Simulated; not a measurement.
`FC1C=CC1` + HCl → `ClC1C=CC1` + H–F  (substitution at a C–F bond)

Isolated molecules relaxed with PBE0-D4/def2-TZVP; ΔE leaves out vibrations. CBS: MP2 limit from def2 TZ/QZ plus the TZ coupled-cluster correction, frozen cores. This one scheme is used for every species. DFT in def2-TZVPP. B3LYP here is the variant with VWN-RPA as its local correlation; programs differ in this.

`FC1C=CC1`:

Z-matrix (Å, degrees):
```
C
C 1 1.501
F 1 1.379 2 116.8
C 1 1.551 2 87.0 3 117.1
H 1 1.094 2 115.3 3 -127.3
C 2 1.334 1 93.0 3 -121.6
H 2 1.083 1 132.4 3 62.1
H 4 1.092 1 112.0 2 -110.7
H 4 1.094 1 116.6 2 122.2
H 6 1.084 2 133.1 1 -172.9
```

HCl:

```xyz
2

Cl   -0.393   -0.376   -0.336
H     0.393    0.376    0.336
```

`ClC1C=CC1`:

Cartesian coordinates in Å:
```
Cl 1.509 -1.353 1.333
C 0.132 -0.328 0.838
C 0.466 1.015 0.267
C -0.148 0.765 -0.890
C -0.505 -0.658 -0.539
H -0.563 -0.331 1.677
H 0.985 1.867 0.688
H -0.350 1.365 -1.769
H 0.043 -1.425 -1.088
H -1.567 -0.917 -0.517
```

H–F:

Z-matrix (Å, degrees):
```
F
H 1 0.920
```

CCSD(T)/CBS gives -0.25 eV.

Question: Another level gave -0.06 eV. Which?
A. B3LYP/def2-TZVPP
B. revPBE-D4/def2-TZVPP
C. B2PLYP/def2-TZVPP
D. HF/def2-TZVPP

Answer: A. B3LYP -0.06, B2PLYP -0.14, revPBE-D4 -0.23, HF/def2-TZVPP 0.01 eV.

Largest T1 diagnostic among the species: 0.011.

Leaving LDA and LC-ωPBE aside and taking each functional with its dispersion term where it has one, the values, not all of them listed here, spread over 0.15 eV, from revPBE-D4 to CAM-B3LYP-D4. In def2-TZVPP, CCSD(T) changes the Hartree–Fock value by −0.19 eV (the triples alone add −0.04 eV) and MP2 changes it by −0.32 eV. The D4 term adds −0.07 eV with B3LYP and −0.04 eV with PBE0; it sums over pairs of atoms, weighted by their polarisabilities, and B3LYP, whose exchange is more repulsive, gets the larger term.

CCSD(T)/CBS has its own doubt, a few kJ/mol and more with outer-core shells, so smaller differences from it don't rank the levels.

Wall times of runs on species here (2 to 10 atoms): revPBE-D4/def2-TZVPP single point (4 runs), 0.15 to 2.9 s each; PBE0-D4/def2-TZVPP single point (4 runs), 0.15 to 3.7 s each; CAM-B3LYP-D4/def2-TZVPP single point (4 runs), 0.2 to 4.4 s each; B3LYP-D4/def2-TZVPP single point (4 runs), 0.25 to 6 s each; PBE0-D4/def2-TZVP relaxation (4 runs), 0.65 to 47 s each; PBE0-D4/def2-TZVP vibrational analysis (4 runs), 1.2 s to 3.6 min each. They ran on 2 to 4 threads (processor not recorded). The program was a development build.
